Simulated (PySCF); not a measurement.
Geometries of 3 isomers of C4H5B, from PySCF 2.14.0, PBE0-D3(BJ)/def2-SVP geometry optimisation, gas phase. One conformer each, no zero-point energy, no frequencies.

**Question.** Which is lowest in electronic energy at this level?
A.
```xyz
10
angstrom
B      2.666    0.142   -0.173
C      1.167    0.226   -0.199
C     -0.060    0.286   -0.211
C     -1.475    0.375   -0.239
C     -2.277   -0.414    0.495
H      3.328    0.921   -0.816
H      3.213   -0.705    0.492
H     -1.914    1.136   -0.895
H     -1.864   -1.180    1.157
H     -3.364   -0.308    0.448
```
B.
```xyz
10
angstrom
B     -0.082    1.285    0.112
C     -1.262    0.261   -0.146
C     -0.686   -0.954   -0.189
C      0.808   -0.875    0.013
C      1.225    0.392    0.189
H     -0.161    2.484    0.233
H     -2.333    0.428   -0.271
H     -1.196   -1.911   -0.349
H      1.438   -1.772    0.011
H      2.267    0.670    0.352
```
C.
```xyz
10
angstrom
B     -1.098   -1.314    0.528
C     -1.206    0.224    0.556
C     -0.147    1.064    0.404
C      1.206    0.687    0.199
C      2.381    0.434    0.021
H     -0.025   -1.844    0.364
H     -2.084   -1.999    0.670
H     -2.175    0.714    0.704
H     -0.310    2.150    0.436
H      3.415    0.190   -0.135
```

**Answer.** B. That is borole (`B1C=CC=C1`), 24.0 kcal/mol below the next.

| SMILES | atoms numbered as above | E (Eh) | relative (kcal/mol) | relative (kJ/mol) | dipole (D) |
| --- | --- | --- | --- | --- | --- |
| B1C=CC=C1 | [BH:1]1[CH:2]=[CH:3][CH:4]=[CH:5]1 | -179.86277 | 0.0 | 0.0 | 1.01 |
| BC#CC=C | [BH2:1][C:2]#[C:3][CH:4]=[CH2:5] | -179.82446 | 24.0 | 100.6 | 2.36 |
| B/C=C\C#C | [BH2:1]/[CH:2]=[CH:3]\[C:4]#[CH:5] | -179.80732 | 34.8 | 145.6 | 1.40 |

Time and hardware: 3 timed runs behind this (PBE0-D3(BJ)/def2-SVP geometry optimisation; inputs of 10 atoms) took 8.5 to 36 s of wall time each, on one thread (processor not recorded).
